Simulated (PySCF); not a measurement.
**Diamond-structure Si**

Computed with evGW@PBE (GTH pseudopotentials, Gaussian basis; PySCF).

Cell: measured lattice: a = 5.430 Å, b = 5.430 Å, c = 5.430 Å, α = 90.00°, β = 90.00°, γ = 90.00°.

```
Item                                                 Result
-------------------------------------------  --------------
band gap                                     1.41 eV ± 0.07
smallest direct gap on the k points sampled  3.48 eV ± 0.05
```

Note: cell and atoms aren't relaxed at this level.

A ± is the spread of the extrapolation or the statistical error.

Computed values are for the static lattice.

The result took around 120 core-minutes (rough).
